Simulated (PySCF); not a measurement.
Donors bound to Ga(Cl)3. Gas-phase values, no solvent. One relaxed conformer stands for each flexible species; it need not be the lowest. Strings in code marks are SMILES.

Computed with PBE-D3(BJ)/def2-TZVP // PBE-D3(BJ)/def2-SVP run with PySCF 2.14.0. Excitations are Tamm–Dancoff values on a coarser integration grid. The basis has no diffuse functions, so Rydberg states are missing or too high.

| species | LUMO (eV) | HOMO (eV) | S1 oscillator strength | T1 excitation (TDA) (eV) |
|---|---|---|---|---|
| adduct with NH3 ([Ga(Cl)3(NH3)]) | -1.77 | -7.17 | 0.000 | 5.28 |
| free base NH3 (`N`) | – | -6.15 | – | – |
| adduct with N(CH3)3 ([Ga(Cl)3(N(CH3)3)]) | -1.53 | -7.10 | 0.000 | 5.41 |
| free base N(CH3)3 | – | -4.78 | 0.043 | 5.01 |
| free base O(CH3)2 | – | -5.86 | 0.057 | 6.23 |
| free base pyridine | -1.85 | -5.89 | 0.004 | 3.71 |
| free base CH3CN | -0.41 | -8.01 | 0.000 | – |
| free base CH3OH (`CO`) | – | -6.19 | 0.001 | 6.12 |
